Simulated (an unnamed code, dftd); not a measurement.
Reaction: C2H6S (methylsulfanylmethane, SMILES CSC) → C2H5S (SMILES [CH2]SC, doublet) + H (doublet) (the C-H bond breaks)
Each species at its own B3LYP-D3(BJ)/def2-TZVP minimum (unnamed code).

Property: bond dissociation energy (0 K, harmonic B3LYP-D3(BJ) zero-point energies), in kJ/mol. UHF or UKS for unpaired electrons; spin-orbit terms are left out. Cores are frozen in correlated methods. Rows without X2C or -DK are non-relativistic. CBS(X,Y): correlation extrapolated as X^-3, Hartree-Fock from the larger set. A bracket is a step between two methods taken in the basis named. The functionals are non-relativistic, so their misses hold any scalar relativity. Double hybrids freeze cores in their MP2 part. '+ core + X2C': CCSD(T) terms for core correlation (cc-pwCVTZ, 1s frozen past Ne) and scalar relativity (cc-pVTZ-DK). Where a partner has so few electrons that a lower coupled-cluster level is exact, that level stands in.

```json
[
 {"level": "r2SCAN/def2-TZVPD", "program": "unnamed code", "bond dissociation energy (kJ/mol)": "360.9", "difference against the last row": "-25.1"},
 {"level": "B3LYP-D4/def2-TZVPD", "program": "unnamed code + dftd4", "bond dissociation energy (kJ/mol)": "373.7", "difference against the last row": "-12.3"},
 {"level": "B2GP-PLYP-D3(BJ)/def2-TZVPD", "program": "unnamed code + dftd3", "bond dissociation energy (kJ/mol)": "375.1", "difference against the last row": "-10.9"},
 {"level": "MP2/cc-pV(Q+d)Z", "program": "unnamed code", "bond dissociation energy (kJ/mol)": "386.3", "difference against the last row": "0.3"},
 {"level": "CCSDT(Q)/cc-pV(D+d)Z", "program": "unnamed code", "bond dissociation energy (kJ/mol)": "371.8", "difference against the last row": "-14.2"},
 {"level": "CCSD(T)/CBS(cc-pV(T+d)Z,cc-pV(Q+d)Z) + [CCSDT(Q) - CCSD(T)]/cc-pV(D+d)Z + core + X2C", "program": "unnamed code", "bond dissociation energy (kJ/mol)": "386.0", "difference against the last row": "0.0"}
]
```
